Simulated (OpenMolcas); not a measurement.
# [AlH3]− (SMILES [AlH3-]) at 3 levels

We compute a comparison of 3 runs (UHF/3-21G, UM06-2X/3-21G, USVWN5/3-21G) of [AlH3]−. 

The calculation is run with OpenMolcas 26.06.

1 further run of the same task is left out (set aside as unsound or not needed).

**1. The molecule**

The species is [AlH3]− (4 atoms), meant as a doublet with charge -1. As SMILES, `[AlH3-]`. The Al1–H3 distance was set to 2.106 Å, away from the relaxed value.

Bond lengths: Al1–H2 1.684 Å, Al1–H4 1.685 Å. Angles: H2–Al1–H4 101.1°.

**2. A single-point energy at UHF/3-21G (run 1)**

Contents of run.input:

```
&GATEWAY
BasLib=$CurrDir
Coord
4
angstrom
Al       0.136202       0.740152      -0.396700
H        0.769182       1.038872       1.135000
H       -1.350110      -0.683860       0.050500
H        1.336512      -0.240758      -1.057130
Basis=3-21G
Group=NoSym
&SEWARD
&SCF
UHF
Charge=-1
Spin=2
Thresholds=1e-10 1e-07 1e-07 1e-05
PrOrbitals=1 1
```

The basis set 3-21G is read from a file made from the Basis Set Exchange's data (not shown).

Launch:

```console
$ export MOLCAS_MEM=1860
$ pymolcas run.input > run.log
```

The log of the run:

```text
--- Start Module: gateway ---
[...]
--- Stop Module: gateway /rc=_RC_ALL_IS_WELL_ ---
--- Start Module: seward ---
[...]
      Basis functions           19
--- Stop Module: seward /rc=_RC_ALL_IS_WELL_ ---
--- Start Module: scf ---
[...]
       Convergence after  18 Iterations
[...]
::    Total SCF energy                               -242.2463423131
[...]
      Total spin, S                                     0.5011016447
[...]
      Total electronic charge=   17.000000
      Total            charge=   -1.000000
[...]
      Dipole Moment (debye):
      Origin of the operator (angstrom)=    0.1479    0.6694   -0.3524
                   X=  4.9073E-01               Y=  2.6290E+00               Z= -1.4054E+00           Total=  3.0212E+00
      Center of Charge (angstrom)
[...]
--- Stop Module: scf /rc=_RC_ALL_IS_WELL_ ---
[...]
```

It took 1.9 s on 1 thread of Arm Neoverse V1, shared host; peak memory 0.37 GiB.

**3. A single-point energy at UM06-2X/3-21G (run 2)**

Contents of run.inp:

```
&gateway
 baslib = $CurrDir
 coord
 4
 angstrom
 Al       0.136202       0.740152      -0.396700
 H        0.769182       1.038872       1.135000
 H       -1.350110      -0.683860       0.050500
 H        1.336512      -0.240758      -1.057130
 basis = 3-21G
 group = NoSym

&seward
 gridinput
 Grid=UltraFine
 End of Grid

&scf
 uhf
 charge = -1
 spin = 2
 ksdft = M062X
 thresholds = 1e-10 1e-07 1e-07 1e-05
 prorbitals = 1 1
```

The basis set 3-21G is read from a file made from the Basis Set Exchange's data (not shown).

Launch:

```console
$ export MOLCAS_MEM=1860
$ pymolcas run.inp > run.log
```

The log of the run:

```text
--- Start Module: gateway ---
[...]
--- Stop Module: gateway /rc=_RC_ALL_IS_WELL_ ---
--- Start Module: seward ---
[...]
      Basis functions           19
--- Stop Module: seward /rc=_RC_ALL_IS_WELL_ ---
--- Start Module: scf ---
[...]
       Convergence after  17 Iterations
[...]
::    Total KS-DFT energy                            -242.7667123138
[...]
      Total spin, S                                     0.5011110944
[...]
      Total electronic charge=   17.000000
      Total            charge=   -1.000000
[...]
      Dipole Moment (debye):
      Origin of the operator (angstrom)=    0.1479    0.6694   -0.3524
                   X=  5.5611E-01               Y=  2.1288E+00               Z= -1.0966E+00           Total=  2.4584E+00
      Center of Charge (angstrom)
[...]
--- Stop Module: scf /rc=_RC_ALL_IS_WELL_ ---
[...]
```

It took 9 s on 1 thread of Arm Neoverse V1, shared host; peak memory 0.37 GiB.

**4. A single-point energy at USVWN5/3-21G (run 3)**

Contents of run.inp:

```
&GATEWAY
 BasLib
 $CurrDir
 Coord
 4
 angstrom
 Al       0.136202       0.740152      -0.396700
 H        0.769182       1.038872       1.135000
 H       -1.350110      -0.683860       0.050500
 H        1.336512      -0.240758      -1.057130
 Basis
 3-21G
 Group
 NoSym

&SEWARD
 GridInput
 Grid=UltraFine
 End of Grid

&SCF
 UHF
 Charge
 -1
 Spin
 2
 KSDFT
 SVWN5
 Thresholds
 1e-10 1e-07 1e-07 1e-05
 PrOrbitals
 1 1
```

The basis set 3-21G is read from a file made from the Basis Set Exchange's data (not shown).

Launch:

```console
$ export MOLCAS_MEM=1860
$ pymolcas run.inp > run.log
```

The log of the run:

```text
--- Start Module: gateway ---
[...]
--- Stop Module: gateway /rc=_RC_ALL_IS_WELL_ ---
--- Start Module: seward ---
[...]
      Basis functions           19
--- Stop Module: seward /rc=_RC_ALL_IS_WELL_ ---
--- Start Module: scf ---
[...]
       Convergence after  18 Iterations
[...]
::    Total KS-DFT energy                            -241.7263308085
[...]
      Total spin, S                                     0.5004909357
[...]
      Total electronic charge=   17.000000
      Total            charge=   -1.000000
[...]
      Dipole Moment (debye):
      Origin of the operator (angstrom)=    0.1479    0.6694   -0.3524
                   X=  6.0689E-01               Y=  1.5060E+00               Z= -7.2017E-01           Total=  1.7762E+00
      Center of Charge (angstrom)
[...]
--- Stop Module: scf /rc=_RC_ALL_IS_WELL_ ---
[...]
```

It took 5.4 s on 1 thread of Arm Neoverse V1, shared host; peak memory 0.37 GiB.

**5. Overview of the runs**

```tsv
run	level	integration grid	energy (Eh)	HOMO energy (eV)	LUMO energy (eV)	⟨S²⟩	wall time
1	UHF/3-21G	–	-242.246342	-1.93	6.26	0.752	1.9 s
2	UM06-2X/3-21G	UltraFine	-242.766712	-0.32	3.20	0.752	9 s
3	USVWN5/3-21G	UltraFine	-241.726331	1.31	2.31	0.751	5.4 s
```

**6. What came out**

```
                                 quantity          value
                      run 3: total energy  -241.72633 Eh
run 3: HOMO energy (highest over α and β)        1.31 eV
 run 3: LUMO energy (lowest over α and β)        2.31 eV
                              run 3: ⟨S²⟩          0.751
```

In words: Totals of different functionals can't be ranked against each other. In run 3 the HOMO lies above zero, so the outermost electron may be held by the basis alone. All runs together took 16 s, the longest 9 s.
